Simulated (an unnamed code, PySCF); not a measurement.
System: C₄H₇Cl₂ (charge 0, doublet). It need not be the lowest isomer of its formula. SMILES: C[C](Cl)CCCl
Geometry from a B3LYP-D3(BJ)/def2-TZVP (unnamed code) optimisation:
```
C
C 1 1.4825
H 2 1.0910 1 110.00
H 2 1.0922 3 108.82 1 122.21
H 2 1.0975 3 107.41 4 116.05
C 1 1.4877 2 124.81 3 -28.94
H 6 1.0920 1 108.84 2 28.70
H 6 1.0967 7 107.44 1 -118.73
C 6 1.5275 7 109.09 8 -114.81
H 9 1.0867 6 111.19 7 -177.51
H 9 1.0874 10 109.67 6 123.19
Cl 1 1.7359 2 116.60 3 170.58
Cl 9 1.8070 10 106.39 11 114.73
```
Charge 0, spin multiplicity 2.


Wanted: enthalpy of formation at 298 K (from the atomisation energy, B3LYP-D3(BJ)/def2-TZVP harmonic zero-point and thermal terms from PySCF, and the atoms' enthalpies of formation in the G2/97 table; no spin-orbit terms, and no core term in the frozen-core levels), in kJ/mol. Valence correlation only, unless marked. UHF or UKS for open shells. Spin-orbit coupling is left out. No relativistic terms. The coupled-cluster limit lacks core correlation, which all-electron functionals hold. CBS marks a two-point X^-3 extrapolation of the correlation energy; Hartree-Fock from the larger set.

```json
[
 {"level": "HF/6-31G", "program": "unnamed code", "enthalpy of formation at 298 K (kJ/mol)": "1467.1"},
 {"level": "BLYP/def2-TZVPD", "program": "unnamed code", "enthalpy of formation at 298 K (kJ/mol)": "81.3"},
 {"level": "SCS-MP2/cc-pV(D+d)Z", "program": "unnamed code", "enthalpy of formation at 298 K (kJ/mol)": "325.8"},
 {"level": "SCS-MP2/cc-pV(Q+d)Z", "program": "unnamed code", "enthalpy of formation at 298 K (kJ/mol)": "3.5"}
]
```

### Question
Estimate the value at CCSD(T)/CBS(cc-pV(T+d)Z,cc-pV(Q+d)Z) as computed with the unnamed code.

### Answer
-6.3 kJ/mol, so SCS-MP2/cc-pV(Q+d)Z differs from it by 9.8 kJ/mol.
